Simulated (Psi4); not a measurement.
# SiH2F− (SMILES F[SiH2-]) at wB97X/cc-pVTZ

What is the energy change on altering one bond length of SiH2F− at wB97X/cc-pVTZ? 

The calculation is run with Psi4 1.11.

1 further run of the same task is left out (set aside as unsound or not needed).

## Step 1: The molecule

SiH2F−: 4 atoms, total charge -1, spin state singlet. SMILES: `F[SiH2-]`. Geometry: relaxed at GFN2-xTB.

Bond lengths: F1–Si2 1.722 Å, Si2–H3 1.529 Å, Si2–H4 1.529 Å. Angles: F1–Si2–H3 96.1°, F1–Si2–H4 96.1°, H3–Si2–H4 99.3°.

## Step 2: A single-point energy at wB97X/cc-pVTZ

Input file fh2si.py:

```python
import psi4

psi4.set_memory('1600 MB')
psi4.set_num_threads(1)
psi4.set_output_file('run.log', False)

geom = psi4.geometry("""
-1 1
F
Si 1 1.722127
H 2 1.52912 1 96.11617
H 2 1.528585 3 99.33733 1 97.25019
units angstrom
symmetry c1
""")

psi4.set_options({
    'basis': 'cc-pVTZ',
    'puream': True,
    'e_convergence': 1e-09,
    'd_convergence': 1e-08,
    'scf_type': 'pk',
    'dft_radial_points': 99,
    'dft_spherical_points': 590,
})

e_tot, wfn = psi4.energy("wb97x", molecule=geom, return_wfn=True)
psi4.oeprop(wfn, "QUADRUPOLE", "MAYER_INDICES", "DIPOLE")
print(f'total energy {e_tot:.8f} hartree = {e_tot * 27.211386:.5f} eV')
```

On the command line:

```console
$ python fh2si.py
```

run.log, cut to the lines that bear on the results:

```text
[...]
  Running in c1 symmetry.
[...]
  Nuclear repulsion =   52.569445775698568
[...]
  Multiplicity = 1
[...]
  Nalpha       = 13
  Nbeta        = 13
[...]
    Number of basis functions: 92
[...]
   @RKS iter   1:  -390.50635191698052   -6.50395e-01   5.20311e-03 ADIIS/DIIS
[...]
   @RKS iter  11:  -390.59563826314030   -4.82601e-11   8.48928e-09 DIIS
[...]
    Orbital Energies [Eh]
    ---------------------
    Doubly Occupied:
       1A    -65.897154     2A    -24.460638     3A     -5.138262
       4A     -3.497080     5A     -3.493875     6A     -3.490196
       7A     -1.029435     8A     -0.410101     9A     -0.297088
      10A     -0.293398    11A     -0.271894    12A     -0.186018
      13A     -0.057657
[...]
  @RKS Final Energy:  -390.59563826314030
   => Energetics <=
    Nuclear Repulsion Energy =             52.5694457756985685
    One-Electron Energy =                -653.1331422868682921
    Two-Electron Energy =                 233.8675900484595616
    DFT Exchange-Correlation Energy =     -23.8995318004300898
    Empirical Dispersion Energy =           0.0000000000000000
    VV10 Nonlocal Energy =                  0.0000000000000000
    Total Energy =                       -390.5956382631403017
[...]
 Multipole Moments:
 ------------------------------------------------------------------------------------
     Multipole            Electronic (a.u.)      Nuclear  (a.u.)        Total (a.u.)
 ------------------------------------------------------------------------------------
 L = 1.  Multiply by 2.5417464519 to convert [e a0] to [Debye]
 Dipole X            :          1.3432174           -1.3733632           -0.0301457
 Dipole Y            :          1.1261177           -1.1505688           -0.0244512
 Dipole Z            :         -3.2107670            2.5602834           -0.6504836
 Magnitude           :                                                    0.6516406
 L = 2.  Multiply by 1.3450342976 to convert [e a0^2] to [Debye ang]
 Quadrupole XX       :        -27.6701887            7.7506491          -19.9195396
 Quadrupole XY       :          0.7844602           -1.6307170           -0.8462568
[...]
```

Standard output:

```text
total energy -390.59563826 hartree = -10628.64868 eV
```

Run time: 17 s. Hardware: 1 thread of Intel Xeon Platinum 8259CL at 2.50GHz (Skylake/Cascade Lake), shared host; peak memory 1.1 GiB.

## Step 3: The distorted shape: energy and forces at wB97X/cc-pVTZ

Input file input.inp:

```
memory 1600 mb

molecule geom {
  -1 1
  F      1.893357     1.232076    -0.355770
  Si    -0.114010    -0.391590    -0.440070
  H     -1.185360     0.658330    -0.143280
  H      0.075140    -0.957590     0.967210
  units angstrom
  symmetry c1
}

set {
  puream               true
  e_convergence        1e-09
  d_convergence        1e-08
  scf_type             pk
  dft_radial_points    99
  dft_spherical_points 590
}

e, wfn = gradient("wb97x/cc-pVTZ", return_wfn=True)
oeprop(wfn, "DIPOLE", "LOWDIN_CHARGES", "QUADRUPOLE")
print_variables()
```

On the command line:

```console
$ psi4 input.inp input.out -n 1
```

input.out, cut to the lines that bear on the results:

```text
[...]
  Running in c1 symmetry.
[...]
  Nuclear repulsion =   38.764807940503069
[...]
  Multiplicity = 1
[...]
  Nalpha       = 13
  Nbeta        = 13
[...]
    Number of basis functions: 92
[...]
   @RKS iter   1:  -390.38340524534215   -8.76810e-01   6.73780e-03 DIIS/ADIIS
[...]
   @RKS iter  13:  -390.52307009698956   -4.54747e-12   1.91771e-09 DIIS
[...]
  @RKS Final Energy:  -390.52307009698956
   => Energetics <=
    Nuclear Repulsion Energy =             38.7648079405030686
    One-Electron Energy =                -625.7437360052072108
    Two-Electron Energy =                 220.2851587443277026
    DFT Exchange-Correlation Energy =     -23.8293007766130813
    Empirical Dispersion Energy =           0.0000000000000000
    VV10 Nonlocal Energy =                  0.0000000000000000
    Total Energy =                       -390.5230700969895565
[...]
  -Total Gradient:
     Atom            X                  Y                   Z
    ------   -----------------  -----------------  -----------------
       1        0.034154405048     0.025986766554    -0.000953970792
       2       -0.034390616843    -0.018448271221     0.012425024344
       3       -0.002050650045    -0.001035645844    -0.007500257443
       4        0.002216093598    -0.006481777275    -0.003861812303
[...]
 Multipole Moments:
 ------------------------------------------------------------------------------------
     Multipole            Electronic (a.u.)      Nuclear  (a.u.)        Total (a.u.)
 ------------------------------------------------------------------------------------
 L = 1.  Multiply by 2.5417464519 to convert [e a0] to [Debye]
 Dipole X            :          2.6589580           -3.4455497           -0.7865917
 Dipole Y            :          1.1284416           -1.6878204           -0.5593787
 Dipole Z            :         -1.3735625            1.4534002            0.0798377
 Magnitude           :                                                    0.9685066
 L = 2.  Multiply by 1.3450342976 to convert [e a0^2] to [Debye ang]
 Quadrupole XX       :       -114.0074191           92.0281655          -21.9792536
 Quadrupole XY       :        -66.6215764           63.5285795           -3.0929969
[...]
```

Run time: 36 s. Hardware: 1 thread of Intel Xeon Platinum 8259CL at 2.50GHz (Skylake/Cascade Lake), shared host; peak memory 1.1 GiB.

## Step 4: Results

At wB97X/cc-pVTZ:

| quantity | value |
| --- | --- |
| first shape: total energy | -390.59564 Eh |
| first shape: HOMO energy | -1.57 eV |
| first shape: LUMO energy | 7.88 eV |
| first shape: HOMO–LUMO gap (to an unbound level, set by the basis) | 9.45 eV |
| distorted shape: total energy | -390.52307 Eh |
| distorted shape: HOMO energy | -3.09 eV |
| distorted shape: LUMO energy | 5.52 eV |
| distorted shape: HOMO–LUMO gap (to an unbound level, set by the basis) | 8.61 eV |
| distorted shape: largest force on an atom | 2.207 eV/Å |
| energy change with the F1–Si2 bond stretched from 1.722 to 2.583 Å | 1.975 eV |

What this shows: With the F1–Si2 bond stretched from 1.722 to 2.583 Å the energy rises by 1.97 eV (191 kJ/mol). The first shape isn't relaxed at this level, so the change isn't measured from a minimum.
